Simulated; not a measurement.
Pulling on the S1–O2 bond in SO (multiplicity 3 held). Energies count from the point at 1.490 Å.


R- and RO- levels are restricted; in cc, def2 and unpolarised 6-31G sets they are followed outwards from rest. Unrestricted levels (U-) break spin symmetry where that is lower. Levels need not reach the same state.

Cores are frozen in the correlated methods.

The values were computed with an electronic-structure code (Gaussian basis) for Hartree–Fock, density functionals and correlated methods. Values without a source in brackets are computed.

Energies in kcal/mol.

| R (Å) | RO-HF/cc-pV(T+d)Z | U-HF/cc-pV(T+d)Z | U-r2SCAN/cc-pV(T+d)Z | U-wB97X-V/cc-pV(T+d)Z | U-SCS-MP2/cc-pV(T+d)Z | U-CCSD(T)/cc-pV(T+d)Z |
|---|---|---|---|---|---|---|
| 1.192 | 82.5 | 87.0 | 104.5 | 103.0 | 102.9 | 106.0 |
| 1.341 | 6.6 | 8.9 | 18.4 | 16.9 | 17.0 | 18.7 |
| 1.490 | 0.0 | 0.0 | 0.0 | 0.0 | 0.0 | 0.0 |
| 1.639 | 22.4 | 17.9 | 10.2 | 12.9 | 24.3 | 10.5 |
| 1.788 | 54.4 | 36.8 | 31.4 | 37.6 | 51.7 | 31.7 |
| 2.011 | 109.1 | 58.3 | 67.7 | 77.6 | 97.4 | 66.9 |
| 2.235 | 157.9 | 64.0 | 99.6 | 105.9 | 119.2 | 97.7 |
| 2.607 | 222.8 | 65.0 | 126.6 | 126.2 | 128.3 | 120.8 |
| 2.980 | 269.0 | 64.8 | 135.4 | 132.1 | 130.2 | 124.9 |
| 3.427 | 306.6 | 64.5 | 138.5 | 134.2 | 130.8 | 125.6 |
| 4.023 | 337.9 | 64.5 | 139.7 | 134.9 | 130.9 | 125.8 |
| 4.768 | 360.0 | 64.6 | 140.1 | 135.3 | 131.1 | 126.0 |
| 5.960 | 377.9 | 64.7 | 140.2 | 135.4 | 131.2 | 126.1 |

Doubts at one or more of the structures used: a restricted determinant that unrestricted orbitals would lower (RO-HF/cc-pV(T+d)Z); a spin-contaminated determinant (U-HF/cc-pV(T+d)Z, U-r2SCAN/cc-pV(T+d)Z, U-wB97X-V/cc-pV(T+d)Z, U-SCS-MP2/cc-pV(T+d)Z, U-CCSD(T)/cc-pV(T+d)Z); T1 above 0.05 (U-CCSD(T)/cc-pV(T+d)Z); the program's own flag: large difference (U-CCSD(T)/cc-pV(T+d)Z).

The program is a quantum-chemistry and plane-wave code.
